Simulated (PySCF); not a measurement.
**Highest orbital energy against ionisation energy along the noble gases**

Calculated with PySCF 2.14, no spin-orbit coupling. Each cell gives −ε(HOMO) / ΔSCF in eV; NIST values include spin-orbit coupling, (s) semi-empirical, (t) theoretical.

```tsv
species	UHF	LDA	PBE	PBE0	r2SCAN	NIST (lowest levels)
He (x2c-TZVPPall with one added diffuse shell each of s, p type, spin-free X2C)	24.971 / 23.450	15.520 / 24.301	15.760 / 24.468	18.217 / 24.450	16.536 / 24.620	24.587
Ne (x2c-TZVPPall with one added diffuse shell each of s, p, d type, spin-free X2C)	23.131 / 19.654	13.538 / 22.166	13.330 / 21.643	15.981 / 21.435	13.968 / 21.469	21.565
Ar (x2c-TZVPPall with one added diffuse shell each of s, p, d type, spin-free X2C)	16.078 / 14.553	10.400 / 15.989	10.279 / 15.704	11.973 / 15.713	10.724 / 15.758	15.760
Kr (x2c-TZVPPall with one added diffuse shell each of s, p, d type, spin-free X2C)	14.246 / 13.055	9.402 / 14.337	9.255 / 14.036	10.746 / 14.079	9.659 / 14.158	14.000
Xe (x2c-TZVPPall with one added diffuse shell each of s, p, d, f type, spin-free X2C)	12.454 / 11.509	8.432 / 12.671	8.267 / 12.366	9.556 / 12.430	8.637 / 12.470	12.130
Rn (x2c-TZVPPall with one added diffuse shell each of s, p, d, f type, spin-free X2C)	11.647 / 10.771	7.928 / 11.937	7.748 / 11.623	8.953 / 11.680	8.078 / 11.676	10.748
```

**Question.** How far is −ε(HOMO) from ΔSCF on average for each method, and why?

**Answer.** UHF 1.59 eV; LDA -6.03 eV; PBE -5.87 eV; PBE0 -4.06 eV; r2SCAN -5.42 eV. Hartree-Fock orbital energies lack relaxation and so exceed the ΔSCF value; semilocal functionals have convex E(N) from self-interaction, so their HOMO lies far too high; exact exchange moves hybrids part of the way back.
